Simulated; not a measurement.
# LA phonon frequency at L of rock-salt SnTe (cubic form, which distorts at low temperature) at several levels of theory

No measured frequency is given here.

```
level (code)           value (cm⁻¹)  cell (Å³/atom)
---------------------  ------------  --------------
LDA                    110           30.30
PBE                    108           31.49
r²SCAN0                109           32.07
Hartree–Fock           107           37.00
```

Symmetry holds the cubic phase at every level. With r²SCAN0 and Hartree–Fock it is a saddle, with imaginary modes at Γ and X; LDA and PBE give no imaginary modes at Γ, X or L. PBE: the solid has no gap at this level, which affects its response. Values are at the level's own equilibrium cell; PBE at the measured cell. Cutoffs and k meshes differ between the levels. The program's density-functional and Hartree–Fock values are scalar-relativistic unless marked +SOC, with PAW data made under PBE.

The program is a quantum-chemistry and plane-wave code.
